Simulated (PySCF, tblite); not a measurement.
# C3H5F: deprotonation, NMR shifts

Aim: compute the deprotonation, NMR shifts of C3H5F (`C=CCF`).

Programs: tblite 0.8.0 and PySCF 2.14.0, with routines of our own; each step states its level. All values are computed. Atoms count from 0.

## (1) The system as given

9 atoms, charge 0, multiplicity 1; geometry from: start built from the parent or by distance geometry.

## (2) Optimising the geometry with GFN2-xTB

What the job is given:

```
{"job": {"kind": "relax", "xc": "GFN2-xTB", "basis": "xTB"}, "charge": 0, "multiplicity": 1}
C      1.317200     0.329000     0.344600
C      0.312500    -0.066400    -0.492000
C     -1.096100    -0.232000    -0.077200
F     -1.324500     0.123500     1.201900
H      1.093600     0.589300     1.397100
H      2.314200     0.419600    -0.006900
H      0.568600    -0.317900    -1.509100
H     -1.730500     0.434000    -0.691200
H     -1.428000    -1.267100    -0.217600
```

Started as:

```console
$ OMP_NUM_THREADS=1 python redox_run.py task.json out
```

This one command runs all jobs of the session in turn.

Output:

```text
step      E/eV     max force
  0    -371.68428    3.140
  1    -371.74489    2.570
  2    -371.78863    0.371
  3    -371.79212    0.139
  4    -371.79402    0.116
  5    -371.79471    0.108
  6    -371.79532    0.068
  7    -371.79556    0.058
  8    -371.79581    0.050
  9    -371.79595    0.030
 10    -371.79603    0.023
 11    -371.79606    0.017
 12    -371.79608    0.015
 13    -371.79609    0.010
```

Relaxation path:

```
step  energy from step 0 (eV)  largest force (eV/Å)
   0                   0.0000                3.1400
   1                  -0.0606                2.5701
   2                  -0.1044                0.3705
   3                  -0.1078                0.1388
   4                  -0.1097                0.1155
   5                  -0.1104                0.1085
   6                  -0.1110                0.0680
   7                  -0.1113                0.0584
   8                  -0.1115                0.0503
   9                  -0.1117                0.0300
  10                  -0.1117                0.0227
  11                  -0.1118                0.0167
  12                  -0.1118                0.0149
  13                  -0.1118                0.0097
```

Close pairs (by a distance rule), those that changed most:

```
 bond  before (Å)  after (Å)  change (Å)
C0–C1       1.366      1.319      -0.047
C0–H4       1.107      1.077      -0.030
C2–F3       1.347      1.371      +0.024
C1–C2       1.478      1.496      +0.018
C0–H5       1.061      1.076      +0.015
C2–H7       1.106      1.098      -0.008
C1–H6       1.079      1.081      +0.003
C2–H8       1.096      1.098      +0.002
```

The next job starts from the end point, and lists it.

## (3) Vibrational analysis with GFN2-xTB

What the job is given:

```
{"job": {"kind": "ir", "xc": "GFN2-xTB", "basis": "xTB"}, "charge": 0, "multiplicity": 1}
C      1.300790     0.331394     0.340322
C      0.343614    -0.067802    -0.474220
C     -1.094298    -0.220765    -0.091231
F     -1.325240     0.115019     1.218031
H      1.095741     0.580506     1.367701
H      2.321083     0.424661     0.012600
H      0.540815    -0.320761    -1.506850
H     -1.732009     0.430645    -0.702736
H     -1.423373    -1.260910    -0.213977
```

Output:

```text
mode    cm-1     km/mol
  1     125.9      5.12
  2     250.5      4.15
  3     545.7      2.80
  4     580.6      4.95
  5     898.6      9.79
  6     931.2      4.59
  7     972.6      0.15
  8     993.1     45.70
  9    1022.1     25.93
 10    1108.5     40.46
 11    1204.1      3.76
 12    1273.5      1.81
 13    1319.3      6.75
 14    1404.0      0.44
 15    1428.6      3.00
 16    1720.2      7.68
 17    2901.9     28.47
 18    2920.6     31.80
 19    3068.4     29.76
 20    3114.1      8.42
 21    3142.7     31.61
ZPE 184.981  H(298)-E 199.701  G(298)-E 114.069 kJ/mol  S 287.21 J/(mol K)
```

The strongest bands and the atoms that carry them (share of the mass-weighted mode):

```
cm⁻¹  km/mol                               atoms
 899     9.8           H5 47 %, C0 20 %, H4 12 %
 993    45.7  H5 23 %, F3 17 %, C2 16 %, H4 15 %
1022    25.9                    H6 44 %, H4 38 %
1108    40.5           C2 30 %, F3 15 %, C1 15 %
2902    28.5                    H8 49 %, H7 42 %
2921    31.8                    H7 51 %, H8 45 %
3068    29.8                             H6 91 %
3143    31.6                    H5 50 %, H4 38 %
```

## (4) Optimising the geometry at PBE0-D3(BJ)/ma-def2-SVP

Settings changed since step 3:

```diff
@@ -1,2 +1,2 @@
-{"job": {"kind": "ir", "xc": "GFN2-xTB", "basis": "xTB"}, "charge": 0, "multiplicity": 1}
+{"job": {"xc": "PBE0", "basis": "ma-def2-SVP", "d3": "d3bj", "grid": 1, "kind": "geom"}, "charge": 0, "multiplicity": 1}
 C      1.300790     0.331394     0.340322
```

Output:

```text
step   0  E = -216.74528280  max force = 0.019162
step   1  E = -216.74635049  max force = 0.001607
step   2  E = -216.74636131  max force = 0.000150
optimisation converged
```

Run time: 5.6 s. Hardware: 1 thread of Arm Neoverse V2, shared host.

Relaxation path:

```
step  energy from step 0 (eV)  largest force component (eV/Å)
   0                   0.0000                          0.9854
   1                  -0.0291                          0.0826
   2                  -0.0293                          0.0077
```

Close pairs (by a distance rule), those that changed most:

```
 bond  before (Å)  after (Å)  change (Å)
C0–H5       1.076      1.092      +0.017
C0–H4       1.077      1.093      +0.016
C1–H6       1.081      1.097      +0.016
C0–C1       1.319      1.333      +0.014
C2–H7       1.098      1.105      +0.008
C2–H8       1.098      1.105      +0.007
C1–C2       1.496      1.491      -0.005
C2–F3       1.371      1.376      +0.004
```

The end geometry stands in the next job.

```
                         at the end point                 value
  point group (found at 0.08 Å tolerance)                    Cs
rotational constants (GHz, main isotopes)  17.441, 5.968, 4.575
                        dipole moment (D)                  1.88
```

## (5) Harmonic vibrations (C₃H₅F): PBE0-D3(BJ)/ma-def2-SVP

What the job is given:

```
{"job": {"xc": "PBE0", "basis": "ma-def2-SVP", "d3": "d3bj", "grid": 2, "kind": "hessian"}, "charge": 0, "multiplicity": 1}
C      1.305112     0.336911     0.342542
C      0.330386    -0.068993    -0.470745
C     -1.100453    -0.221095    -0.081604
F     -1.315841     0.106590     1.237023
H      1.100033     0.592405     1.385275
H      2.334935     0.425094    -0.011317
H      0.547265    -0.322923    -1.515741
H     -1.742607     0.427964    -0.704461
H     -1.434193    -1.263789    -0.233281
```

Output:

```text
coarse grid: 7448 points
cycle   1  E = -216.6774873788  dE =  2.672e-01  |g| = 4.240e-01  |ddm| = 3.061e+00
cycle   2  E = -216.6502180009  dE =  2.727e-02  |g| = 5.881e-01  |ddm| = 8.903e-01
cycle   3  E = -216.7137211449  dE = -6.350e-02  |g| = 6.612e-02  |ddm| = 4.989e-01
cycle   4  E = -216.7145146511  dE = -7.935e-04  |g| = 2.889e-02  |ddm| = 7.908e-02
cycle   5  E = -216.7147193993  dE = -2.047e-04  |g| = 7.577e-03  |ddm| = 3.084e-02
cycle   6  E = -216.7147316463  dE = -1.225e-05  |g| = 2.717e-03  |ddm| = 8.407e-03
cycle   7  E = -216.7147334836  dE = -1.837e-06  |g| = 1.366e-04  |ddm| = 2.709e-03
final grid: 72088 points
cycle   8  E = -216.7463767347  dE = -1.596e-05  |g| = 6.115e-03  |ddm| = 2.086e-02
cycle   9  E = -216.7463729338  dE =  3.801e-06  |g| = 7.766e-03  |ddm| = 1.194e-02
cycle  10  E = -216.7463856662  dE = -1.273e-05  |g| = 9.694e-04  |ddm| = 6.532e-03
cycle  11  E = -216.7463858538  dE = -1.876e-07  |g| = 1.665e-04  |ddm| = 9.225e-04
cycle  12  E = -216.7463858588  dE = -4.966e-09  |g| = 8.798e-05  |ddm| = 2.152e-04
cycle  13  E = -216.7463858607  dE = -1.934e-09  |g| = 1.337e-05  |ddm| = 8.707e-05
cycle  14  E = -216.7463858608  dE = -3.934e-11  |g| = 2.188e-06  |ddm| = 1.605e-05
converged SCF energy = -216.7463858608

mode    cm-1
  1     180.7
  2     259.2
  3     559.4
  4     616.4
  5     927.8
  6     953.3
  7    1010.6
  8    1012.2
  9    1036.7
 10    1149.0
 11    1260.5
 12    1297.6
 13    1398.8
 14    1427.7
 15    1465.5
 16    1744.9
 17    3044.2
 18    3095.5
 19    3169.5
 20    3182.4
 21    3280.0
ZPE 191.833  H(298)-E 206.112  G(298)-E 121.475 kJ/mol  S 283.87 J/(mol K)
```

It took 75 s on 1 thread of Arm Neoverse V2, shared host; peak memory 1.4 GiB.

Zero-point energy 191.83 kJ/mol (xTB gave 184.98).

## (6) Single point (C₃H₅F): wB97X-D3(BJ)/ma-def2-TZVP

Geometry: PBE0-D3(BJ)/ma-def2-SVP.

Settings changed since step 5:

```diff
@@ -1,2 +1,2 @@
-{"job": {"xc": "PBE0", "basis": "ma-def2-SVP", "d3": "d3bj", "grid": 2, "kind": "hessian"}, "charge": 0, "multiplicity": 1}
+{"job": {"kind": "sp", "xc": "wB97X", "basis": "ma-def2-TZVP", "d3": "d3bj", "grid": 2}, "charge": 0, "multiplicity": 1}
 C      1.305112     0.336911     0.342542
```

Output:

```text
coarse grid: 7448 points
cycle   1  E = -217.2455457169  dE =  4.077e-01  |g| = 5.284e-01  |ddm| = 2.020e+00
cycle   2  E = -217.2481023504  dE = -2.557e-03  |g| = 5.906e-01  |ddm| = 5.847e-01
cycle   3  E = -217.2986012711  dE = -5.050e-02  |g| = 4.141e-02  |ddm| = 2.466e-01
cycle   4  E = -217.2989476310  dE = -3.464e-04  |g| = 1.718e-02  |ddm| = 4.654e-02
cycle   5  E = -217.2990199041  dE = -7.227e-05  |g| = 3.840e-03  |ddm| = 1.693e-02
cycle   6  E = -217.2990243998  dE = -4.496e-06  |g| = 7.643e-04  |ddm| = 4.823e-03
final grid: 72088 points
cycle   7  E = -217.2937942435  dE = -4.020e-05  |g| = 4.380e-03  |ddm| = 3.328e-02
cycle   8  E = -217.2937948988  dE = -6.553e-07  |g| = 3.954e-03  |ddm| = 4.091e-03
cycle   9  E = -217.2937969148  dE = -2.016e-06  |g| = 4.556e-04  |ddm| = 1.766e-03
cycle  10  E = -217.2937969449  dE = -3.011e-08  |g| = 1.577e-04  |ddm| = 3.720e-04
cycle  11  E = -217.2937969510  dE = -6.052e-09  |g| = 3.505e-05  |ddm| = 1.273e-04
converged SCF energy = -217.2937969510
```

Wall time 6.1 s (1 thread of Arm Neoverse V2, shared host); peak memory 0.61 GiB.

The fields below are evaluated on a grid from the run's orbitals.

Frontier orbitals at wB97X/ma-def2-TZVP, with the share of their density that lies nearest to each atom:

```
orbital  energy (eV)                                   lies on
   HOMO       -10.10                    C0, C1 about 36 % each
   LUMO         1.22  H6 27 %; H7, H8 about 20 % each; H5 16 %
```

ELF in a plane through or near 7 of the atoms.

Values, 10 rows by 14 columns:
```
0.00 0.00 0.00 0.00 0.00 0.00 0.00 0.00 0.00 0.00 0.00 0.00 0.00 0.00
0.00 0.00 0.00 0.00 0.00 0.00 0.00 0.00 0.00 0.00 0.00 0.00 0.00 0.00
0.00 0.00 0.00 0.00 0.45 0.78 0.01 0.14 0.40 0.37 0.12 0.00 0.00 0.00
0.00 0.00 0.00 0.08 0.95 1.00 0.36 0.51 0.55 0.88 0.39 0.01 0.00 0.00
0.00 0.00 0.09 0.41 0.63 0.64 0.37 0.11 0.67 0.44 0.06 0.00 0.00 0.00
0.00 0.00 0.86 1.00 0.99 0.38 0.65 0.71 0.33 0.64 0.39 0.02 0.00 0.00
0.00 0.00 0.34 0.96 0.59 0.12 0.85 0.83 0.15 0.16 0.09 0.01 0.00 0.00
0.00 0.00 0.00 0.01 0.00 0.36 1.00 0.99 0.21 0.00 0.00 0.00 0.00 0.00
0.00 0.00 0.00 0.00 0.00 0.03 0.59 0.53 0.02 0.00 0.00 0.00 0.00 0.00
0.00 0.00 0.00 0.00 0.00 0.00 0.00 0.00 0.00 0.00 0.00 0.00 0.00 0.00
```
The map spans 9.9 Å across and 8.4 Å up, centred on the molecule. Atoms in the plane (x, y in Å): C0 (-1.4, 0.2), C1 (-0.2, -0.5), C2 (1.1, 0.1), F3 (1.1, 1.4), H4 (-1.4, 1.3), H5 (-2.4, -0.3), H6 (-0.3, -1.6).

log10 of the density (e/Å³) in the same plane.

Values, 10 rows by 14 columns:
```
-4.0 -4.0 -4.0 -4.0 -4.0 -4.0 -4.0 -4.0 -4.0 -4.0 -4.0 -4.0 -4.0 -4.0
-4.0 -4.0 -4.0 -4.0 -3.6 -3.5 -3.5 -3.1 -2.8 -2.8 -3.3 -4.0 -4.0 -4.0
-4.0 -4.0 -3.9 -3.0 -2.1 -1.8 -2.1 -1.6 -0.8 -1.0 -1.9 -3.1 -4.0 -4.0
-4.0 -4.0 -3.1 -2.0 -0.8 -0.1 -1.0 -0.5  1.1  0.6 -1.1 -2.6 -4.0 -4.0
-4.0 -3.4 -2.3 -1.2 -0.2  0.3 -0.4 -0.6  0.2 -0.1 -1.2 -2.4 -3.6 -4.0
-4.0 -3.1 -1.8 -0.3  0.2  0.3  0.4  0.3  0.4  0.1 -0.8 -2.1 -3.3 -4.0
-4.0 -3.5 -2.3 -1.3 -1.0 -0.8  0.1  0.0 -0.8 -1.0 -1.6 -2.5 -3.6 -4.0
-4.0 -4.0 -3.4 -2.8 -2.5 -1.5 -0.5 -0.6 -1.7 -2.5 -2.9 -3.5 -4.0 -4.0
-4.0 -4.0 -4.0 -4.0 -3.6 -2.7 -2.1 -2.1 -2.8 -3.6 -4.0 -4.0 -4.0 -4.0
-4.0 -4.0 -4.0 -4.0 -4.0 -4.0 -3.7 -3.7 -4.0 -4.0 -4.0 -4.0 -4.0 -4.0
```
The map spans 9.9 Å across and 8.4 Å up, centred on the molecule. Atoms in the plane (x, y in Å): C0 (-1.4, 0.2), C1 (-0.2, -0.5), C2 (1.1, 0.1), F3 (1.1, 1.4), H4 (-1.4, 1.3), H5 (-2.4, -0.3), H6 (-0.3, -1.6).

On the surface of density 0.002 e/bohr³ the electrostatic potential runs from -0.99 V near F3 to 1.08 V near H6.

## (7) Optimising the geometry with GFN2-xTB

This step treats C₃H₄F−, `[CH2-]/C=C\F`.

What the job is given:

```
{"job": {"kind": "relax", "xc": "GFN2-xTB", "basis": "xTB"}, "charge": -1, "multiplicity": 1}
C      1.321400     0.330800     0.337300
C      0.319700    -0.060300    -0.493800
C     -1.083000    -0.228700    -0.078400
F     -1.318300     0.121200     1.216400
H      1.096800     0.588600     1.396600
H      2.323900     0.423400    -0.020100
H      0.547700    -0.317100    -1.526700
H     -1.422700    -1.254800    -0.228300
```

Output:

```text
step      E/eV     max force
  0    -361.42143    3.806
  1    -361.62360    0.996
  2    -361.64648    0.567
  3    -361.66954    0.452
  4    -361.68492    0.422
  5    -361.70789    0.437
  6    -361.72634    0.485
  7    -361.74851    0.638
  8    -361.77706    0.623
  9    -361.80140    0.370
 10    -361.81117    0.205
 11    -361.81463    0.163
 12    -361.81894    0.206
 13    -361.82345    0.206
 14    -361.82791    0.201
 15    -361.83078    0.144
 16    -361.83260    0.097
 17    -361.83401    0.108
 18    -361.83517    0.109
 19    -361.83623    0.096
 20    -361.83736    0.104
 21    -361.83851    0.122
 22    -361.83949    0.096
 23    -361.84015    0.076
 24    -361.84060    0.078
 25    -361.84096    0.051
 26    -361.84122    0.049
 27    -361.84137    0.032
 28    -361.84145    0.032
 29    -361.84151    0.025
 30    -361.84155    0.016
 31    -361.84158    0.012
 32    -361.84158    0.007
```

Along the way:

```
step  energy from step 0 (eV)  largest force (eV/Å)
   0                   0.0000                3.8062
   1                  -0.2022                0.9956
   2                  -0.2251                0.5669
   3                  -0.2481                0.4521
   4                  -0.2635                0.4217
   5                  -0.2865                0.4369
   6                  -0.3049                0.4846
   7                  -0.3271                0.6384
   8                  -0.3556                0.6232
   9                  -0.3800                0.3696
  10                  -0.3897                0.2052
  11                  -0.3932                0.1628
  12                  -0.3975                0.2062
  13                  -0.4020                0.2056
  14                  -0.4065                0.2012
  15                  -0.4094                0.1435
  16                  -0.4112                0.0967
  17                  -0.4126                0.1079
  18                  -0.4137                0.1094
  19                  -0.4148                0.0958
  20                  -0.4159                0.1037
  21                  -0.4171                0.1219
  22                  -0.4181                0.0958
  23                  -0.4187                0.0758
  24                  -0.4192                0.0776
  25                  -0.4195                0.0507
  26                  -0.4198                0.0490
  27                  -0.4199                0.0318
  28                  -0.4200                0.0318
  29                  -0.4201                0.0251
  30                  -0.4201                0.0164
  31                  -0.4202                0.0117
  32                  -0.4202                0.0069
```

Distances of close pairs at the start and the end, largest changes first:

```
 bond  before (Å)  after (Å)  change (Å)
C1–C2       1.473      1.391      -0.082
C2–F3       1.362      1.435      +0.073
C0–H4       1.113      1.079      -0.034
C0–H5       1.068      1.084      +0.016
C1–H6       1.088      1.096      +0.007
C0–C1       1.359      1.363      +0.004
C2–H7       1.091      1.092      +0.001
```

The final coordinates are the input of the step that follows.

## (8) Harmonic vibrations with GFN2-xTB

What the job is given:

```
{"job": {"kind": "ir", "xc": "GFN2-xTB", "basis": "xTB"}, "charge": -1, "multiplicity": 1}
C      1.373441     0.380495     0.341025
C      0.338746    -0.170685    -0.353418
C     -1.018141    -0.247017    -0.058989
F     -1.429386    -0.097147     1.307861
H      1.254830     0.732208     1.354654
H      2.347759     0.528543    -0.110444
H      0.546455    -0.482443    -1.383172
H     -1.628345    -1.040929    -0.494495
```

Output:

```text
mode    cm-1     km/mol
  1     210.1      2.84
  2     304.3     18.59
  3     476.9     30.14
  4     518.4    120.66
  5     589.7     17.17
  6     617.2    125.08
  7     880.3     74.72
  8     946.3      2.79
  9    1018.2      1.60
 10    1152.7      4.03
 11    1293.7      8.90
 12    1316.8     45.33
 13    1462.7     62.01
 14    1670.0    294.99
 15    2873.9    127.77
 16    2900.4    454.74
 17    2987.1    239.35
 18    3056.3    144.52
ZPE 145.196  H(298)-E 160.145  G(298)-E 74.919 kJ/mol  S 285.85 J/(mol K)
```

The strongest bands and the atoms that carry them (share of the mass-weighted mode):

```
cm⁻¹  km/mol                               atoms
 518   120.7           H7 44 %, C2 23 %, H4 15 %
 617   125.1  C1 26 %, H7 24 %, F3 22 %, H5 11 %
 880    74.7                    C2 44 %, F3 30 %
1670   295.0                    C1 59 %, C0 23 %
2874   127.8                    H6 58 %, H7 35 %
2900   454.7                    H7 58 %, H6 33 %
2987   239.3                             H5 90 %
3056   144.5                             H4 93 %
```

## (9) Geometry optimisation at PBE0-D3(BJ)/ma-def2-SVP

This step treats C3H4F−, `[CH2-]/C=C\F`.

Settings changed since step 8:

```diff
@@ -1,2 +1,2 @@
-{"job": {"kind": "ir", "xc": "GFN2-xTB", "basis": "xTB"}, "charge": -1, "multiplicity": 1}
+{"job": {"xc": "PBE0", "basis": "ma-def2-SVP", "d3": "d3bj", "grid": 1, "kind": "geom"}, "charge": -1, "multiplicity": 1}
 C      1.373441     0.380495     0.341025
```

Output:

```text
step   0  E = -216.12011981  max force = 0.018251
step   1  E = -216.12092091  max force = 0.006659
step   2  E = -216.12215129  max force = 0.003018
step   3  E = -216.12249853  max force = 0.005777
step   4  E = -216.12279913  max force = 0.001172
step   5  E = -216.12281073  max force = 0.000687
step   6  E = -216.12282428  max force = 0.000458
step   7  E = -216.12283999  max force = 0.000530
step   8  E = -216.12284432  max force = 0.000392
optimisation converged
```

Wall time 15 s (1 thread of Arm Neoverse V2, shared host).

Relaxation path:

```
step  energy from step 0 (eV)  largest force component (eV/Å)
   0                   0.0000                          0.9385
   1                  -0.0218                          0.3424
   2                  -0.0553                          0.1552
   3                  -0.0647                          0.2971
   4                  -0.0729                          0.0603
   5                  -0.0732                          0.0353
   6                  -0.0736                          0.0236
   7                  -0.0740                          0.0273
   8                  -0.0741                          0.0202
```

Distances of close pairs at the start and the end, largest changes first:

```
 bond  before (Å)  after (Å)  change (Å)
C2–F3       1.435      1.398      -0.037
C0–C1       1.363      1.396      +0.033
C0–H4       1.079      1.094      +0.015
C0–H5       1.084      1.094      +0.010
C1–C2       1.391      1.382      -0.009
C1–H6       1.096      1.103      +0.007
C2–H7       1.092      1.093      +0.001
```

The final coordinates are the input of the step that follows.

```
                         at the end point                 value
  point group (found at 0.08 Å tolerance)                    C1
rotational constants (GHz, main isotopes)  20.518, 5.468, 4.325
```

## (10) Harmonic vibrations (C₃H₄F−, [CH2-]/C=C\F, multiplicity 1): PBE0-D3(BJ)/ma-def2-SVP

What the job is given:

```
{"job": {"xc": "PBE0", "basis": "ma-def2-SVP", "d3": "d3bj", "grid": 2, "kind": "hessian"}, "charge": -1, "multiplicity": 1}
C      1.420301     0.296405     0.407021
C      0.349611    -0.270399    -0.285920
C     -1.020833    -0.190455    -0.130722
F     -1.543899     0.444638     0.999389
H      1.266312     0.937431     1.280093
H      2.445868     0.150803     0.056037
H      0.606854    -0.891830    -1.159811
H     -1.735022    -0.901521    -0.554090
```

Output:

```text
coarse grid: 6824 points
cycle   1  E = -215.9999598204  dE =  2.771e-01  |g| = 5.584e-01  |ddm| = 3.088e+00
cycle   2  E = -215.9180216592  dE =  8.194e-02  |g| = 8.098e-01  |ddm| = 2.546e+00
cycle   3  E = -216.0895492005  dE = -1.715e-01  |g| = 7.614e-02  |ddm| = 1.542e+00
cycle   4  E = -216.0904076359  dE = -8.584e-04  |g| = 5.539e-02  |ddm| = 2.098e-01
cycle   5  E = -216.0912872152  dE = -8.796e-04  |g| = 6.100e-03  |ddm| = 9.478e-02
cycle   6  E = -216.0912921080  dE = -4.893e-06  |g| = 3.365e-03  |ddm| = 1.185e-02
cycle   7  E = -216.0912945996  dE = -2.492e-06  |g| = 3.211e-04  |ddm| = 3.729e-03
final grid: 66720 points
cycle   8  E = -216.1228314259  dE = -1.094e-05  |g| = 6.791e-03  |ddm| = 5.987e-02
cycle   9  E = -216.1228208128  dE =  1.061e-05  |g| = 9.820e-03  |ddm| = 2.585e-02
cycle  10  E = -216.1228433984  dE = -2.259e-05  |g| = 7.469e-04  |ddm| = 1.100e-02
cycle  11  E = -216.1228435204  dE = -1.220e-07  |g| = 1.408e-04  |ddm| = 2.107e-03
cycle  12  E = -216.1228435257  dE = -5.313e-09  |g| = 4.080e-05  |ddm| = 1.933e-03
cycle  13  E = -216.1228435261  dE = -4.182e-10  |g| = 3.426e-05  |ddm| = 7.409e-04
cycle  14  E = -216.1228435265  dE = -4.050e-10  |g| = 3.149e-06  |ddm| = 3.534e-04
cycle  15  E = -216.1228435265  dE = -1.609e-11  |g| = 9.793e-07  |ddm| = 1.812e-04
converged SCF energy = -216.1228435265

mode    cm-1
  1     199.5
  2     279.8
  3     373.4
  4     438.8
  5     614.9
  6     646.5
  7     909.6
  8     937.8
  9    1013.1
 10    1150.8
 11    1244.5
 12    1340.8
 13    1446.4
 14    1630.0
 15    3093.9
 16    3148.6
 17    3207.1
 18    3240.4
ZPE 149.030  H(298)-E 164.438  G(298)-E 78.320 kJ/mol  S 288.84 J/(mol K)
```

It took 57 s on 1 thread of Arm Neoverse V2, shared host; peak memory 1.4 GiB.

Zero-point energy 149.03 kJ/mol (xTB gave 145.20).

(Part 1 of 3 ends here.)
